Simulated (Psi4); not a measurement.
**C2H4F2 (1,2-difluoroethane) at M06-L/aug-cc-pVDZ (density fitting with cc-pvqz-jkfit, sweep point 5)**

Aim: the vertical ionisation energy of C2H4F2 (1,2-difluoroethane) at M06-L/aug-cc-pVDZ (density fitting with cc-pvqz-jkfit, sweep point 5), from 2 runs. 

Program for the calculation: Psi4 1.11.

2 further runs of the same task are left out: 2 that didn't finish.

### 1 Starting point

The species is C2H4F2 (8 atoms), meant as a singlet with charge 0. SMILES: `FCCF`. The shape is that of a PBE0-D4/def2-TZVP optimisation. This is one conformer, not always the lowest.

Bond lengths: F1–C2 1.378 Å, C2–C3 1.498 Å, C3–F4 1.378 Å, C2–H5 1.094 Å, C2–H6 1.095 Å, C3–H7 1.095 Å, C3–H8 1.094 Å. Some angles: F1–C2–C3 110.9°, C2–C3–F4 110.9°, F1–C2–H5 108.2°, F1–C2–H6 108.3°, C3–C2–H5 110.5°, C3–C2–H6 109.4°, C2–C3–H7 109.4°, C2–C3–H8 110.5°, F4–C3–H7 108.3°, F4–C3–H8 108.2°.

### 2 A single-point energy at M06-L/aug-cc-pVDZ (density fitting with cc-pvqz-jkfit, sweep point 5)

job.py

```python
import psi4

psi4.set_memory(1600000000)
psi4.set_num_threads(1)
psi4.core.set_output_file('output.dat', False)

m = psi4.geometry("""
0 1
F     -2.48001987     1.46561489     1.65163953
C     -0.21873580     1.35315729     0.36509509
C      0.41177132    -1.31540056    -0.33519962
F     -1.16809641    -2.17938335    -2.21636529
H     -0.38017510     2.52815120    -1.32815621
H      1.26658894     2.11263822     1.59088484
H      2.36007896    -1.40306496    -1.02948500
H      0.20860687    -2.56173163     1.30160556
units bohr
symmetry c1
""")

psi4.set_options({
    'basis': 'aug-cc-pVDZ',
    'puream': True,
    'scf_type': 'df',
    'dft_radial_points': 99,
    'dft_spherical_points': 590,
    'df_basis_scf': 'cc-pvqz-jkfit',
})

energy_value, wavefunction = psi4.energy("m06-l", molecule=m, return_wfn=True)
print('E =', round(energy_value, 9))
```

Launch:

```
$ python job.py
```

output.dat:

```text
[...]
  Running in c1 symmetry.
[...]
  Nuclear repulsion =  128.134632075241342
[...]
  Multiplicity = 1
[...]
  Nalpha       = 17
  Nbeta        = 17
[...]
    Number of basis functions: 128
[...]
   @DF-RKS iter   1:  -278.06277696658168   -3.29052e-01   5.14066e-03 ADIIS/DIIS
[...]
   @DF-RKS iter   8:  -278.28620185645855   -4.90438e-08   4.21927e-07 DIIS
[...]
    Orbital Energies [Eh]
    ---------------------
    Doubly Occupied:
       1A    -24.512799     2A    -24.512795     3A    -10.146259
       4A    -10.146093     5A     -1.193246     6A     -1.184041
       7A     -0.744193     8A     -0.608829     9A     -0.490555
      10A     -0.488577    11A     -0.464711    12A     -0.433747
      13A     -0.424904    14A     -0.360852    15A     -0.316151
      16A     -0.314510    17A     -0.299815
[...]
  @DF-RKS Final Energy:  -278.28620185645855
   => Energetics <=
    Nuclear Repulsion Energy =            128.1346320752413419
    One-Electron Energy =                -638.0307496261243614
    Two-Electron Energy =                 264.8748355269780177
    DFT Exchange-Correlation Energy =     -33.2649198325535522
    Empirical Dispersion Energy =           0.0000000000000000
    VV10 Nonlocal Energy =                  0.0000000000000000
    Total Energy =                       -278.2862018564585469
[...]
 Multipole Moments:
 ------------------------------------------------------------------------------------
     Multipole            Electronic (a.u.)      Nuclear  (a.u.)        Total (a.u.)
 ------------------------------------------------------------------------------------
 L = 1.  Multiply by 2.5417464519 to convert [e a0] to [Debye]
 Dipole X            :         -3.5041995            4.4835203            0.9793208
 Dipole Y            :         -0.6856105            0.8772153            0.1916048
 Dipole Z            :         -0.5424435            0.6940443            0.1516008
 Magnitude           :                                                    1.0093386
[...]
```

On the terminal:

```text
E = -278.286201856
```

It took 51 s on 1 thread of Intel Xeon at 2.70GHz, shared host; peak memory 1.3 GiB.

### 3 The doublet cation

calc.py

```python
import psi4

psi4.set_memory('1600 MB')
psi4.set_num_threads(1)
psi4.core.set_output_file('output.dat', False)

geom = psi4.geometry("""
1 2
F     -2.48001987     1.46561489     1.65163953
C     -0.21873580     1.35315729     0.36509509
C      0.41177132    -1.31540056    -0.33519962
F     -1.16809641    -2.17938335    -2.21636529
H     -0.38017510     2.52815120    -1.32815621
H      1.26658894     2.11263822     1.59088484
H      2.36007896    -1.40306496    -1.02948500
H      0.20860687    -2.56173163     1.30160556
units au
symmetry c1
""")

psi4.set_options({
    'basis': 'aug-cc-pVDZ',
    'reference': 'uks',
    'puream': True,
    'scf_type': 'df',
    'dft_radial_points': 99,
    'dft_spherical_points': 590,
    'df_basis_scf': 'cc-pvqz-jkfit',
    'maxiter': 100,
})

energy_value, wavefunction = psi4.energy('m06-l', molecule=geom, return_wfn=True)
print('E =', round(energy_value, 9))
```

Launch:

```
$ python calc.py
```

output.dat:

```text
[...]
  Running in c1 symmetry.
[...]
  Nuclear repulsion =  128.134632075241342
[...]
  Multiplicity = 2
[...]
  Nalpha       = 17
  Nbeta        = 16
[...]
    Number of basis functions: 128
[...]
   @DF-UKS iter   1:  -277.68417363194186    4.95518e-02   4.41566e-03 DIIS/ADIIS
[...]
   @DF-UKS iter  11:  -277.85284863402063   -4.83246e-08   3.23061e-07 DIIS
[...]
   @S^2 Observed:                7.523357397E-01
[...]
    Orbital Energies [Eh]
    ---------------------
    Alpha Occupied:
       1A    -24.843394     2A    -24.843390     3A    -10.444380
       4A    -10.444213     5A     -1.506118     6A     -1.497208
       7A     -1.045220     8A     -0.894162     9A     -0.782250
      10A     -0.777428    11A     -0.772343    12A     -0.722184
      13A     -0.715326    14A     -0.680419    15A     -0.614341
      16A     -0.605336    17A     -0.597885
    Alpha Virtual:
      18A     -0.216088    19A     -0.189113    20A     -0.181118
      21A     -0.151297    22A     -0.139369    23A     -0.137357
      24A     -0.104202    25A     -0.087569    26A     -0.074758
[...]
  @DF-UKS Final Energy:  -277.85284863402063
   => Energetics <=
    Nuclear Repulsion Energy =            128.1346320752413419
    One-Electron Energy =                -628.0110405776973721
    Two-Electron Energy =                 254.8604015208969713
    DFT Exchange-Correlation Energy =     -32.8368416524615796
    Empirical Dispersion Energy =           0.0000000000000000
    VV10 Nonlocal Energy =                  0.0000000000000000
    Total Energy =                       -277.8528486340206314
[...]
 Multipole Moments:
 ------------------------------------------------------------------------------------
     Multipole            Electronic (a.u.)      Nuclear  (a.u.)        Total (a.u.)
 ------------------------------------------------------------------------------------
 L = 1.  Multiply by 2.5417464519 to convert [e a0] to [Debye]
 Dipole X            :         -3.0385909            4.4835203            1.4449294
 Dipole Y            :         -0.5945117            0.8772153            0.2827035
 Dipole Z            :         -0.4703741            0.6940443            0.2236703
 Magnitude           :                                                    1.4892181
[...]
```

On the terminal:

```text
E = -277.852848634
```

Wall time 1.8 min (1 thread of Intel Xeon at 2.70GHz, shared host); peak memory 1.3 GiB.

### 4 What came out

At M06-L/aug-cc-pVDZ (density fitting with cc-pvqz-jkfit, sweep point 5):

| quantity | value |
| --- | --- |
| singlet C2H4F2: total energy | -278.28620 Eh |
| singlet C2H4F2: dipole moment | 2.57 D |
| singlet C2H4F2: HOMO energy | -8.16 eV |
| singlet C2H4F2: LUMO energy | -0.25 eV |
| singlet C2H4F2: HOMO–LUMO gap | 7.91 eV |
| doublet cation: total energy | -277.85285 Eh |
| doublet cation: HOMO energy (highest over α and β) | -15.97 eV |
| doublet cation: LUMO energy (lowest over α and β) | -15.43 eV |
| doublet cation: ⟨S²⟩ | 0.752 |
| vertical ionisation energy (to the doublet cation) | 11.792 eV |

In words: The vertical ionisation energy comes to 11.79 eV (272 kcal/mol). The negative HOMO energy of the first species, 8.16 eV, lies 3.63 eV below that difference.
